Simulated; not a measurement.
hcp Os, treated with PBE (PAW).

Numerical settings: plane-wave cutoff 500 eV, 20×20×1 k mesh (along the axes of the cell as run), Fermi–Dirac smearing 0.1 eV, scalar-relativistic PAW data made under PBE.

Task: What does this level give for the surface energy of the (10-11) face and work function of the (10-11) face?

Result: 
surface energy of the (10-11) face: 3.48 J/m²
work function of the (10-11) face: 5.24 eV

The slab of 12 atoms is relaxed and unreconstructed.

Spin–orbit coupling is not included.
